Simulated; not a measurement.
The input, for the program:

```yaml
crystal:
  periodic: [false, false, false]
  atoms:
    - {symbol: W, position_ang: [0.000000, 0.000000, 0.000000]}
    - {symbol: O, position_ang: [0.000000, 0.000000, 1.703200]}
basis:
  gaussian: {orbitals: def2-SVP, fitting: {mean_field: def2-universal-jkfit}, point_charges: [{charge: -0.50, position_ang: [3.261, -0.936, 0.302]}]}
total_charge: 1
magnetization: {spin_polarized: false, initial_magnetization: 5}
hamiltonian: {xc: hf}
accuracy: high
scf: {lower_state_search: off}
output: {orbitals: {seedname: orbitals}}
```

```sh
$ dft run in.yaml --threads 1 --pin off --events-out ev --progress --plain --max-ram 2393MiB
```

**Question.** Roughly how long does this take on 1 thread of Arm Neoverse V2, shared host, and how much host memory?

**Answer.** 0.33 s wall and 0.15 GiB.

```
these checks for a lower state are left out or cut short: stability, starts, cluster_reference, orbital_swaps, neighbouring_geometries, increment
304 factors; integrals over basis functions are off by at most 9.5e-2 eV
mean field evaluation 1: about -3828.7001 eV, gradient 3.9e1 eV
mean field evaluation 2: about -3826.7113 eV, gradient 4.5e1 eV
mean field evaluation 4: about -3832.7942 eV, gradient 1.7e0 eV
mean field evaluation 8: about -3832.8257 eV, gradient 2.3e-1 eV
mean field evaluation 16: about -3833.5807 eV, gradient 4.9e-2 eV
mean field -3833.58839463 eV, -140.8817750032 hartree, gradient 2.4e-8 eV, S^2 8.750000; 0 other end points of the search recorded, 0 dependent functions left out
reference -3833.58839463 eV, -140.8817750032 hartree; 13, 8 occupied and 33, 38 virtual orbitals, 304 factors
Total energy: -3833.58839463 eV, -140.8817750032 hartree
Checks for a lower state left out: stability, starts, cluster_reference, orbital_swaps, neighbouring_geometries, increment
```
